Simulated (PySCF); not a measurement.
C3H8S.
Numbering: `[CH3:1][CH:2]([CH3:3])[SH:4]` (hydrogens: H5, H6, H7 on C1; H8 on C2; H9, H10, H11 on C3; H12 on S4)

Torsions of this conformer, `[CH3:1][CH:2]([CH3:3])[SH:4]`: H–S4–C2–C1 -63°.

The closed-shell ground state was solved at several levels (PySCF, density fitting, gas phase, non-relativistic). Isolated species at its PBE0-D3(BJ)/def2-TZVP geometry (one conformer only).

| level | basis functions | HOMO (eV) | LUMO (eV) | gap (eV) | dipole (D) |
| --- | --- | --- | --- | --- | --- |
| PBE0/pcSseg-2 | 263 | -6.76 | 0.26 | 7.02 | 1.74 |
| wB97X-D/pcSseg-2 | 263 | -8.65 | 1.98 | 10.63 | 1.76 |
| KT3/pcSseg-2 | 263 | -5.62 | -0.63 | 4.99 | 1.65 |

Problem. What might B97-2/pcSseg-2 (263 basis functions) give for the same quantities?

Solution. HOMO -6.51 eV, LUMO 0.28 eV, gap 6.79 eV, dipole 1.73 D.

Problem. Over all these levels, which gives the widest orbital gap and which the narrowest?

Solution. wB97X-D/pcSseg-2 (range-separated hybrid) has the widest, 10.63 eV, and KT3/pcSseg-2 (GGA) the narrowest, 4.99 eV. From the narrowest to the widest the HOMO moves by -3.03 eV and the LUMO by +2.61 eV.

Problem. In the pcSseg-2 basis, how does the gap go with the fixed share of exact exchange?

Solution. KT3 (0 %) 4.99 eV; B97-2 (21 %) 6.79 eV; PBE0 (25 %) 7.02 eV. Each rise in the share widens the gap here.

Problem. How far do the dipole and the HOMO energy spread over the levels?

Solution. The dipole runs from 1.65 to 1.76 D (mean 1.72 D) and the HOMO from -8.65 to -5.62 eV.

Wall-clock times with 12 atoms in the input: B97-2/pcSseg-2 NMR shielding, 52 s; PBE0/pcSseg-2 NMR shielding, 52 s; KT3/pcSseg-2 NMR shielding, 59 s; wB97X-D/pcSseg-2 NMR shielding, 68 s. They ran on one thread of Arm Neoverse N1. Each time covers all that its run computed. The hosts were shared, so the times are rough.
